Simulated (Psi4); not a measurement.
**C3H2N (SMILES C=[C]C#N) at UBP86/cc-pVDZ (sweep point 1)**

Aim: the vertical electron affinity of C3H2N at UBP86/cc-pVDZ (sweep point 1), from 2 runs. The job is set up through a Python script.

The calculation is run with Psi4 1.11.

### 1 The structure to begin with

C3H2N: 6 atoms, total charge 0, spin state doublet. As SMILES, `C=[C]C#N`. The shape is that of a GFN2-xTB optimisation.

Bond lengths: C1–C2 1.291 Å, C2–C3 1.320 Å, C3–N4 1.169 Å, C1–H5 1.084 Å, C1–H6 1.083 Å. Angles: C1–C2–C3 179.3°, C2–C3–N4 179.8°, C2–C1–H5 122.4°, C2–C1–H6 122.4°, H5–C1–H6 115.2°.

### 2 A single-point energy at UBP86/cc-pVDZ (sweep point 1)

The input, calc.py:

```python
import psi4

psi4.set_memory('1600 MB')
psi4.set_num_threads(1)
psi4.set_output_file('run.log', False)

molecule = psi4.geometry("""
0 2
C     -0.97266093     1.71723192    -0.56701232
C      0.19216625    -0.31426145     0.11550006
C      1.36734913    -2.40760557     0.79561249
N      2.40972206    -4.25721281     1.40442556
H     -2.25474562     1.76353021    -2.16390649
H     -0.74183089     3.49829880     0.41536180
units bohr
symmetry c1
""")

psi4.set_options(dict(reference='uks', puream=True, scf_type='pk', dft_radial_points=99, dft_spherical_points=590, maxiter=150))

e = psi4.energy('bp86/cc-pVDZ', molecule=molecule)
print(f'bp86/cc-pVDZ energy: {e:.10f} Eh')
for k, v in sorted(psi4.core.scalar_variables().items()):
    print(f'{k:45s} {v:18.10f}')
```

Started as:

```bash
$ python calc.py
```

run.log:

```text
h
    h
    h

    -----------------------------------------------------------------------

    Memory:     1.5 GiB
    Threads:    1
                ecpint, einsums, f̶o̶r̶t̶e̶, gauxc, gcp, g̶d̶m̶a̶, geometric, g̶p̶u̶_̶d̶f̶c̶c̶,
                i̶n̶t̶e̶g̶r̶a̶t̶o̶r̶x̶x̶, i̶p̶i̶, libefp, m̶d̶i̶, m̶p̶2̶d̶, m̶r̶c̶c̶, ooo,
                o̶p̶e̶n̶f̶e̶r̶m̶i̶o̶n̶p̶s̶i̶4̶, pcmsolver, p̶s̶i̶4̶f̶o̶c̶k̶c̶i̶, p̶s̶i̶x̶a̶s̶,
                p̶y̶e̶i̶n̶s̶u̶m̶s̶, r̶e̶s̶p̶, s̶i̶m̶i̶n̶t̶, s̶n̶s̶m̶p̶2̶,
                v̶2̶r̶d̶m̶_̶c̶a̶s̶s̶c̶f̶

   => Loading Basis Set <=

    Name: CC-PVDZ
    Role: ORBITAL
    Keyword: BASIS

         ---------------------------------------------------------
                                   SCF
                              UKS Reference
                        1 Threads,   1525 MiB Core
         ---------------------------------------------------------

  ==> Geometry <==

    Molecular point group: c1
    Full point group: C1

    Geometry (in Bohr), charge = 0, multiplicity = 2:

       Center              X                  Y                   Z               Mass
    ------------   -----------------  -----------------  -----------------  -----------------
         C           -1.698663837501     2.993054913112    -0.990576163524    12.000000000000
         C           -0.533836657501     0.961561543112    -0.308063783524    12.000000000000
         C            0.641346222499    -1.131782576888     0.372048646476    12.000000000000
         N            1.683719152499    -2.981389816888     0.980861716476    14.003074004430
         H           -2.980748527501     3.039353203112    -2.587470333524     1.007825032230
         H           -1.467833797501     4.774121793112    -0.008202043524     1.007825032230

  Running in c1 symmetry.

  Rotational constants: A =      9.99257  B =      0.14566  C =      0.14357 [cm^-1]
  Rotational constants: A = 299569.76897  B =   4366.75671  C =   4304.02180 [MHz]
  Nuclear repulsion =   83.080456642361654

  Charge       = 0
  Multiplicity = 2
  Electrons    = 27
  Nalpha       = 14
  Nbeta        = 13

  ==> Algorithm <==

  SCF Algorithm Type is PK.
  DIIS enabled.
  MOM disabled.
  Fractional occupation disabled.
  Guess Type is SAD.
  Energy threshold   = 1.00e-06
  Density threshold  = 1.00e-06
  Integral threshold = 1.00e-12

  ==> Primary Basis <==

  Basis Set: CC-PVDZ
    Blend: CC-PVDZ
    Number of shells: 30
    Number of basis functions: 66
    Number of Cartesian functions: 70
    Spherical Harmonics?: true
    Max angular momentum: 2

  ==> DFT Potential <==

   => LibXC <=

    Version 7.1.2

   => Composite Functional: BP86 <=

    BP86 GGA Exchange-Correlation Functional

    Deriv               =              1
    GGA                 =           TRUE
    Meta                =          FALSE

    Exchange Hybrid     =          FALSE
    MP2 Hybrid          =          FALSE

   => Exchange Functionals <=

    1.0000     XC_GGA_X_B88

   => Correlation Functionals <=

    1.0000     XC_GGA_C_P86

   => LibXC Density Thresholds  <==

    XC_GGA_C_P86:  1.00E-15
    XC_GGA_X_B88:  1.00E-15

   => Molecular Quadrature <=

    Radial Scheme          =       TREUTLER
    Pruning Scheme         =           NONE
    Nuclear Scheme         =       TREUTLER

    Blocking Scheme        =         OCTREE
    BS radius alpha        =              1
    Pruning alpha          =              1
    Radial Points          =             99
    Spherical Points       =            590
    Total Points           =         331577
    Total Blocks           =           2441
    Max Points             =            256
    Max Functions          =             66
    Weights Tolerance      =       1.00E-15

  ==> Integral Setup <==

  Using in-core PK algorithm.
   Calculation information:
      Number of atoms:                   6
      Number of AO shells:              30
      Number of primitives:             98
      Number of atomic orbitals:        70
      Number of basis functions:        66

      Integral cutoff                 1.00e-12
      Number of threads:                 1

  Performing in-core PK
  Using 4890732 doubles for integral storage.
  We computed 104803 shell quartets total.
  Whereas there are 108345 unique shell quartets.

  ==> DiskJK: Disk-Based J/K Matrices <==

    J tasked:                  Yes
    K tasked:                   No
    wK tasked:                  No
    Memory [MiB]:              580
    Schwarz Cutoff:          1E-12

  Cached 100.0% of DFT collocation blocks in 0.551 [GiB].

  Minimum eigenvalue in the overlap matrix is 4.5698868150E-04.
  Reciprocal condition number of the overlap matrix is 1.0211554342E-04.
    Using symmetric orthogonalization.

  ==> Pre-Iterations <==

  SCF Guess: Superposition of Atomic Densities via on-the-fly atomic UHF (no occupation information).

   -------------------------
    Irrep   Nso     Nmo
   -------------------------
     A         66      66
   -------------------------
    Total      66      66
   -------------------------

  ==> Iterations <==

                        Total Energy        Delta E     RMS |[F,P]|

   @UKS iter SAD:  -169.64603864276805   -1.69646e+02   0.00000e+00
   @UKS iter   1:  -169.91785708987356   -2.71818e-01   9.70612e-03 ADIIS/DIIS
   @UKS iter   2:  -169.88386984661037    3.39872e-02   1.08541e-02 ADIIS/DIIS
   @UKS iter   3:  -170.10322863215856   -2.19359e-01   5.44295e-03 ADIIS/DIIS
   @UKS iter   4:  -170.16006472181661   -5.68361e-02   1.57590e-03 ADIIS/DIIS
   @UKS iter   5:  -170.16422282404218   -4.15810e-03   7.37429e-04 ADIIS/DIIS
   @UKS iter   6:  -170.16569153275671   -1.46871e-03   2.50196e-04 ADIIS/DIIS
   @UKS iter   7:  -170.16586053341544   -1.69001e-04   7.40431e-05 DIIS
   @UKS iter   8:  -170.16588025095217   -1.97175e-05   2.26545e-05 DIIS
   @UKS iter   9:  -170.16588422739096   -3.97644e-06   4.73349e-06 DIIS
   @UKS iter  10:  -170.16588457434915   -3.46958e-07   1.17109e-06 DIIS
   @UKS iter  11:  -170.16588458805779   -1.37086e-08   3.52638e-07 DIIS
  Energy and wave function converged.

  ==> Post-Iterations <==

   Electrons on quadrature grid:
      Nalpha   =   13.9999999922 ; deviation = -7.804e-09
      Nbeta    =   13.0000000037 ; deviation = 3.677e-09
      Ntotal   =   26.9999999959 ; deviation = -4.128e-09

   @Spin Contamination Metric:   1.171109139E-02
   @S^2 Expected:                7.500000000E-01
   @S^2 Observed:                7.617110914E-01
   @S   Expected:                5.000000000E-01
   @S   Observed:                5.000000000E-01

    Orbital Energies [Eh]
    ---------------------

    Alpha Occupied:

       1A    -14.039977     2A     -9.982079     3A     -9.969820
       4A     -9.965555     5A     -0.853248     6A     -0.755477
       7A     -0.643330     8A     -0.479570     9A     -0.442193
      10A     -0.364824    11A     -0.350572    12A     -0.334223
      13A     -0.276013    14A     -0.207414

    Alpha Virtual:

      15A     -0.106233    16A      0.031658    17A      0.044498
      18A      0.093357    19A      0.126234    20A      0.143426
      21A      0.245191    22A      0.262471    23A      0.388692
      24A      0.398846    25A      0.400797    26A      0.458435
      27A      0.465384    28A      0.489440    29A      0.563153
      30A      0.581847    31A      0.609193    32A      0.688500
      33A      0.700178    34A      0.800908    35A      0.813785
      36A      0.835569    37A      0.841276    38A      0.888734
      39A      0.952696    40A      0.969985    41A      0.992060
      42A      1.023009    43A      1.173677    44A      1.176718
      45A      1.211344    46A      1.247509    47A      1.374392
      48A      1.403310    49A      1.477991    50A      1.560585
      51A      1.578893    52A      1.614441    53A      1.688745
      54A      1.759598    55A      1.805711    56A      1.843364
      57A      1.968170    58A      2.029145    59A      2.187594
      60A      2.413102    61A      2.416718    62A      2.485422
      63A      2.655697    64A      2.722064    65A      2.918125
      66A      2.993150

    Beta Occupied:

       1A    -14.032399     2A     -9.972341     3A     -9.971768
       4A     -9.967125     5A     -0.841597     6A     -0.741069
       7A     -0.635280     8A     -0.472546     9A     -0.429494
      10A     -0.359495    11A     -0.331453    12A     -0.323516
      13A     -0.271736

    Beta Virtual:

      14A     -0.154315    15A     -0.101687    16A      0.049395
      17A      0.050272    18A      0.099112    19A      0.138028
      20A      0.153292    21A      0.248432    22A      0.272941
      23A      0.388999    24A      0.407878    25A      0.424150
      26A      0.462649    27A      0.465633    28A      0.503663
      29A      0.572375    30A      0.589569    31A      0.615097
      32A      0.692597    33A      0.719839    34A      0.807691
      35A      0.824851    36A      0.848730    37A      0.856687
      38A      0.907001    39A      0.959757    40A      0.972310
      41A      1.003555    42A      1.027948    43A      1.190580
      44A      1.195767    45A      1.235008    46A      1.258140
      47A      1.377975    48A      1.412668    49A      1.486724
      50A      1.570585    51A      1.597349    52A      1.620734
      53A      1.695126    54A      1.776282    55A      1.831287
      56A      1.860858    57A      1.972556    58A      2.048171
      59A      2.197003    60A      2.423511    61A      2.431023
      62A      2.499247    63A      2.659697    64A      2.732442
      65A      2.937993    66A      3.000297

    Final Occupation by Irrep:
              A
    DOCC [    13 ]
    SOCC [     1 ]
    NA   [    14 ]
    NB   [    13 ]

  @UKS Final Energy:  -170.16588458805779

   => Energetics <=

    Nuclear Repulsion Energy =             83.0804566423616535
    One-Electron Energy =                -392.3654968640290122
    Two-Electron Energy =                 162.9450122707325477
    DFT Exchange-Correlation Energy =     -23.8258566371229570
    Empirical Dispersion Energy =           0.0000000000000000
    VV10 Nonlocal Energy =                  0.0000000000000000
    Total Energy =                       -170.1658845880577928

  UHF NO Occupations:
  HONO-2 :   12  A 1.9978462
  HONO-1 :   13  A 1.9973962
  HONO-0 :   14  A 1.0000000
  LUNO+0 :   15  A 0.0026038
  LUNO+1 :   16  A 0.0021538
  LUNO+2 :   17  A 0.0004599
  LUNO+3 :   18  A 0.0003065

Computation Completed

Properties will be evaluated at   0.000000,   0.000000,   0.000000 [a0]

Properties computed using the SCF density matrix

 Multipole Moments:

 ------------------------------------------------------------------------------------
     Multipole            Electronic (a.u.)      Nuclear  (a.u.)        Total (a.u.)
 ------------------------------------------------------------------------------------

 L = 1.  Multiply by 2.5417464519 to convert [e a0] to [Debye]
 Dipole X            :          1.5408117           -2.2094739           -0.6686622
 Dipole Y            :         -2.7017626            3.8807496            1.1789870
 Dipole Z            :          0.8989976           -1.2891882           -0.3901906
 Magnitude           :                                                    1.4104496

 ------------------------------------------------------------------------------------

	total time  =         15 seconds =       0.25 minutes
```

Standard output:

```text
bp86/cc-pVDZ energy: -170.1658845881 Eh
CURRENT ENERGY                                   -170.1658845881
CURRENT REFERENCE ENERGY                         -170.1658845881
DD SOLVATION ENERGY                                 0.0000000000
DFT FUNCTIONAL TOTAL ENERGY                      -170.1658845881
DFT TOTAL ENERGY                                 -170.1658845881
DFT VV10 ENERGY                                     0.0000000000
DFT XC ENERGY                                     -23.8258566371
GRID ELECTRONS ALPHA                               13.9999999922
GRID ELECTRONS BETA                                13.0000000037
GRID ELECTRONS TOTAL                               26.9999999959
NUCLEAR REPULSION ENERGY                           83.0804566424
ONE-ELECTRON ENERGY                              -392.3654968640
PCM POLARIZATION ENERGY                             0.0000000000
PE ENERGY                                           0.0000000000
SCF ITERATION ENERGY                             -170.1658845881
SCF ITERATIONS                                     11.0000000000
SCF TOTAL ENERGY                                 -170.1658845881
TWO-ELECTRON ENERGY                               162.9450122707
XC GRID RADIAL POINTS                              99.0000000000
XC GRID SPHERICAL POINTS                          590.0000000000
XC GRID TOTAL POINTS                           331577.0000000000
```

Run time: 17 s. Hardware: 1 thread of AMD EPYC 7R43 (Zen 3), shared host; peak memory 0.84 GiB.

[end of part 1 of 2]
